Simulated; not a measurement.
Rutile TiO₂, treated with PBE-D4 (plane waves, PAW).

Settings: plane-wave cutoff 520 eV, 8×8×12 k mesh (along the axes of the cell as run), Fermi–Dirac smearing 0.01 eV, no spin polarisation, scalar-relativistic PAW data made under PBE.

Properties against volume:

Shape and atoms are relaxed at each volume within the rutile symmetry (P4₂/mnm). This shuts out the polar distortion to which stretched rutile TiO₂ is prone under PBE.

```
V (Å³/atom)  P (GPa)  direct gap at Γ (eV)  c (Å)  a (Å)
-----------  -------  --------------------  -----  -----
10.036          9.63                 1.916  2.931  4.533
10.245          4.52                 1.892  2.943  4.570
10.454          0.00                 1.875  2.954  4.608
10.663         -3.99                 1.866  2.965  4.646
10.873         -7.49                 1.865  2.973  4.684
```

The gap at Γ does not follow one straight line over these volumes.
